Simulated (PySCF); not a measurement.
# C3H7 (methylethyl) at 6 levels

Wanted: a comparison of 6 runs (U-r2SCAN/6-311+G**, U-wB97X/6-311+G**, UB3LYP/6-311+G**, UBLYP/6-311+G**, UCAM-B3LYP/6-311+G**, UM06-2X/6-311+G**) of C3H7 (methylethyl). 

The results are computed with PySCF 2.14.0.

### 1 Starting point

C3H7: 10 atoms, total charge 0, spin state doublet. As SMILES, `C[CH]C`. The C3–H9 distance was set to 1.965 Å, away from the relaxed value. At this shape a bond of the SMILES string is far longer than usual.

Bond lengths: C1–C2 1.481 Å, C2–C3 1.481 Å, C1–H4 1.096 Å, C1–H5 1.092 Å, C1–H6 1.102 Å, C2–H7 1.084 Å, C3–H8 1.096 Å, C3–H10 1.102 Å. Some angles: C1–C2–C3 120.7°, C1–C2–H7 119.0°, C3–C2–H7 119.0°, C2–C1–H4 111.4°, C2–C1–H5 112.2°, C2–C1–H6 111.9°, C2–C3–H8 111.4°, C2–C3–H10 111.9°, H4–C1–H5 108.1°, H4–C1–H6 105.9°.

### 2 The energy at U-r2SCAN/6-311+G(d,p) (run 1)

Contents of job.py:

```python
from pyscf import gto, dft

mol = gto.M(
    atom=[
    ('C', (-1.267827, 1.409406, -0.846059)),
    ('C', (-0.175027, 0.484706, -0.466859)),
    ('C', (-0.134527, -0.124794, 0.882241)),
    ('H', (-2.249427, 0.999406, -0.580659)),
    ('H', (-1.269327, 1.628306, -1.915559)),
    ('H', (-1.190427, 2.374306, -0.319459)),
    ('H', (0.704373, 0.423306, -1.097959)),
    ('H', (-1.107727, -0.546194, 1.160641)),
    ('H', (1.208800, -1.552900, 1.010400)),
    ('H', (0.107873, 0.616706, 1.660641)),
],
    verbose=3,
    max_memory=1860,
    basis='6-311+g**',
    charge=0,
    spin=1,
)

mf = dft.UKS(mol, xc='r2scan')
mf.grids.level = 5
mf.conv_tol = 1e-10
mf.kernel()
if not mf.converged:
    mf = mf.newton().run(mf.mo_coeff, mf.mo_occ)

e_final = mf.e_tot
print('E(%s) = %.9f' % ('R2SCAN', e_final))
```

Command:

```bash
OMP_NUM_THREADS=1 python job.py
```

Log:

```text
WARN: HOMO -0.186199928849888 >= LUMO -0.186199928849884

converged SCF energy = -118.30903629398  <S^2> = 0.86302231  2S+1 = 2.1099975
E(R2SCAN) = -118.309036294
```

Run time: 2.7 min. Hardware: 1 thread of Arm Neoverse V2, shared host; peak memory 0.63 GiB.

### 3 The energy at U-wB97X/6-311+G(d,p) (run 2)

Contents of calc.py:

```python
from pyscf import gto, dft

molecule = gto.M(
    atom='''
C   -1.267827   1.409406  -0.846059
C   -0.175027   0.484706  -0.466859
C   -0.134527  -0.124794   0.882241
H   -2.249427   0.999406  -0.580659
H   -1.269327   1.628306  -1.915559
H   -1.190427   2.374306  -0.319459
H    0.704373   0.423306  -1.097959
H   -1.107727  -0.546194   1.160641
H    1.208800  -1.552900   1.010400
H    0.107873   0.616706   1.660641
''',
    spin=1,
    max_memory=1860,
    basis='6-311+g**',
    charge=0,
    verbose=3,
)

myscf = dft.UKS(molecule)
myscf.xc = 'wb97x'
myscf.conv_tol = 1e-10
myscf.grids.level = 5
myscf.kernel()
if not myscf.converged:
    myscf = myscf.newton().run(myscf.mo_coeff, myscf.mo_occ)

energy = myscf.e_tot
print('Final energy', energy)
```

Command:

```bash
OMP_NUM_THREADS=1 python calc.py
```

Log:

```text
converged SCF energy = -118.342222480398  <S^2> = 0.8281449  2S+1 = 2.0766751
Final energy -118.34222248039754
```

It took 87 s on 1 thread of Arm Neoverse V2, shared host; peak memory 0.57 GiB.

Run 3 isn't shown in full; the table further down has it.

### 4 A single-point energy at UBLYP/6-311+G(d,p) (run 4)

Contents of run.py:

```python
from pyscf import gto, dft

molecule = gto.Mole()
molecule.atom = '''
C   -1.267827   1.409406  -0.846059
C   -0.175027   0.484706  -0.466859
C   -0.134527  -0.124794   0.882241
H   -2.249427   0.999406  -0.580659
H   -1.269327   1.628306  -1.915559
H   -1.190427   2.374306  -0.319459
H    0.704373   0.423306  -1.097959
H   -1.107727  -0.546194   1.160641
H    1.208800  -1.552900   1.010400
H    0.107873   0.616706   1.660641
'''
molecule.max_memory = 1860
molecule.spin = 1
molecule.verbose = 3
molecule.basis = '6-311+g**'
molecule.charge = 0
molecule.build()

mf = dft.UKS(molecule, xc='blyp')
mf.conv_tol = 1e-10
mf.grids.level = 5
mf.kernel()
if not mf.converged:
    mf = mf.newton().run(mf.mo_coeff, mf.mo_occ)

etot = mf.e_tot
print(f'total energy: {etot:.8f} hartree')
```

Command:

```bash
OMP_NUM_THREADS=1 python run.py
```

Log:

```text
WARN: HOMO -0.180862188679566 >= LUMO -0.180862188679558

converged SCF energy = -118.319850408245  <S^2> = 0.76367177  2S+1 = 2.0136254
total energy: -118.31985041 hartree
```

It took 50 s on 1 thread of Arm Neoverse V2, shared host; peak memory 0.58 GiB.

Run 5 isn't shown in full; the table further down has it.

### 5 The energy at UM06-2X/6-311+G(d,p) (run 6)

Contents of run.py:

```python
from pyscf import gto, dft

mol = gto.M(
    atom='''
C     -2.395846     2.663391    -1.598820
C     -0.330753     0.915962    -0.882236
C     -0.254219    -0.235826     1.667194
H     -4.250801     1.888604    -1.097286
H     -2.398680     3.077052    -3.619882
H     -2.249581     4.486788    -0.603690
H      1.331072     0.799932    -2.074842
H     -2.093301    -1.032157     2.193294
H      2.284301    -2.934556     1.909379
H      0.203850     1.165405     3.138157
''',
    verbose=3,
    charge=0,
    unit='bohr',
    max_memory=1860,
    basis='6-311+g**',
    spin=1,
)

ks = dft.UKS(mol)
ks.xc = 'm06-2x'
ks.conv_tol = 1e-10
ks.grids.level = 5
ks.kernel()
if not ks.converged:
    ks = ks.newton().run(ks.mo_coeff, ks.mo_occ)

e_tot = ks.e_tot
print('E = %.10f Eh' % e_tot)
```

Command:

```bash
OMP_NUM_THREADS=1 python run.py
```

Log:

```text
converged SCF energy = -118.306505371614  <S^2> = 0.78344337  2S+1 = 2.0331683
E = -118.3065053716 Eh
```

It took 2.4 min on 1 thread of Arm Neoverse V2, shared host; peak memory 0.63 GiB.

### 6 The series

```tsv
run	level	energy (Eh)	dipole moment (D)	HOMO energy (eV)	LUMO energy (eV)	wall time
1	U-r2SCAN/6-311+G**	-118.309036	1.54	-4.80	-2.31	2.7 min
2	U-wB97X/6-311+G**	-118.342222	1.57	-7.95	0.27	87 s
3	UB3LYP/6-311+G**	-118.394068	1.61	-5.42	-2.05	56 s
4	UBLYP/6-311+G**	-118.319850	1.69	-4.27	-2.75	50 s
5	UCAM-B3LYP/6-311+G**	-118.305987	1.50	-7.00	-0.60	89 s
6	UM06-2X/6-311+G**	-118.306505	1.46	-6.67	-0.93	2.4 min
```

### 7 Summary of results

| quantity | value |
| --- | --- |
| run 6: total energy | -118.30651 Eh |
| run 6: dipole moment | 1.46 D |
| run 6: HOMO energy (highest over α and β) | -6.67 eV |
| run 6: LUMO energy (lowest over α and β) | -0.93 eV |
| run 6: ⟨S²⟩ | 0.783 |

In words: The dipole moment (its size) runs from 1.46 D (UM06-2X/6-311+G**) to 1.69 D (UBLYP/6-311+G**). Totals of different functionals can't be ranked against each other. Spin contamination of the reference: run 5 ⟨S²⟩ = 0.87, run 1 ⟨S²⟩ = 0.86. All runs together took 9.8 min, the longest 2.7 min.
